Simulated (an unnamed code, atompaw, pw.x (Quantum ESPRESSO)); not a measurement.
From atom to crystal: PAW (atompaw) potential for Cu (Z = 29)

```
Element                 : Cu
Generator               : atompaw 4.2.0.5
Type                    : PAW
Functional              : PBEsol
Relativity              : scalar-relativistic
Frozen core             : [Ar]
Valence charge          : 11
Reference configuration : 3d10 4s1 4p0
Partial waves           : 4s (bound); 4s channel at 0.6 Ry; 4p (bound, empty); 4p channel at 0.95 Ry; 3d (bound); 3d channel at 0.05 Ry
Local potential         : bessel scheme, radius 2.84 bohr
Core correction         : smooth core density matched at 3.60 bohr
Augmentation charge     : sinc compensation charge, radius 3.16 bohr; PAW radius 3.72 bohr; waves and projectors: bloechl
```

Atomic tests: cutoffs needed: 12 Ry and 18 Ry (the cutoffs (Ry, on a coarse ladder) from which the occupation-weighted sum of valence levels, in a spherical-Bessel basis at the reference potential, stays within 10 and 1 mRy of its value at 400 Ry); ghost test: no extra level below or beside the all-electron valence levels (s, p, d, f tested) (spherical-Bessel basis up to 400 Ry, 20 bohr box); lowest eigenvalue of the overlap operator: 0.49 (s channel).

Crystal test: fcc Cu in pw.x 7.5, no spin, 16³ k-points, Fermi–Dirac smearing 0.01 Ry, cutoffs 40/400 Ry. The reference is all-electron LAPW (unnamed code) with the same functional, mesh and smearing; V0 and B0 come from Birch–Murnaghan fits to the pressures at five volumes. Errors are pseudo minus all-electron; Δ is the rms difference of the E(V) curves that follow from these fits, minima aligned, over ±6 % about the mean V0. Mesh and smearing are coarse, so the numbers serve the comparison and aren't converged zero-temperature values; the lattice is a test structure that the element need not adopt.

| V (Å³/atom) | P all-electron (GPa) | P pseudo (GPa) |
| --- | --- | --- |
| 10.789 | 9.10 | 375.77 |
| 11.073 | 3.92 | 319.93 |
| 11.357 | -0.53 | 271.50 |
| 11.641 | -4.36 | 229.52 |
| 11.925 | -7.66 | 193.15 |

All-electron: a0 = 3.564 Å (V0 = 11.32 Å³/atom), B0 = 167.7 GPa.

Pseudopotential: converged, but broken (pressure over 100 GPa off). The pressure does not cross zero within the volumes sampled, so no fit is given. The largest radius (3.72 bohr) exceeds half the bond length (2.38 bohr), so the spheres overlap, which is one possible source of error among others. A pressure error of this size marks a broken potential; the numbers have no physical meaning.

**Question.** At the middle volume, how do free energy and pressure move when the wave cutoff is lowered (ecutrho held at 400 Ry)?

**Answer.**

```tsv
cutoff (Ry)	shift of F (meV/atom)	shift of P (GPa)
18	+63.7	-2.51
24	+5.5	-0.34
32	+0.2	+0.00
```

The run at the middle volume (145 k-points, 9 iterations) took about 12 s on one core of a shared host (AMD EPYC 7R43 64-Core Processor, 256 threads, 1004 GiB, load 90).
